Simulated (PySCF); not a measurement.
Spin-orbit coupling and the first ionisation energy along the halogens

Two-component X2C-1e calculated with PySCF 2.14: MP2 on generalised Hartree-Fock spinors (GMP2), with spin-orbit coupling off and on (screened by Boettger's factors); no Breit or QED terms. Values in eV; the references (NIST) lie between the lowest levels. Elements whose determinants are no pure J levels are left out.

```csv
element,configurations,spin-free,with spin-orbit,shift,reference
"F (x2c-TZVPPall-2c, 1s2 frozen)",[He] 2s2 2p5 → [He] 2s2 2p4,17.195,17.192,-0.003,17.423
"Br (x2c-TZVPPall-2c, [Ne] frozen)",[Ar] 3d10 4s2 4p5 → [Ar] 3d10 4s2 4p4,11.599,11.545,-0.053,11.814
"I (x2c-TZVPPall-2c, [Ar] 3d10 frozen)",[Kr] 4d10 5s2 5p5 → [Kr] 4d10 5s2 5p4,10.372,10.204,-0.167,10.451
"At (x2c-TZVPPall-2c, [Kr] 4d10 4f14 frozen)",[Xe] 4f14 5d10 6s2 6p5 → [Xe] 4f14 5d10 6s2 6p4,9.783,9.094,-0.689,9.318
```

Question: Estimate the missing row, Cl (x2c-TZVPPall-2c, [Ne] frozen).

Answer: The calculation gives spin-free 12.697; with spin-orbit 12.690; shift -0.007. The reference value is 12.968.

The largest shift is at At, -0.689 eV, where spin-orbit coupling lowers the species with fewer electrons by more than the one with more (starting occupations 6p1/2^2 6p3/2^3 and 6p1/2^2 6p3/2^2).

What remains against the references is mostly the basis and correlation beyond MP2.
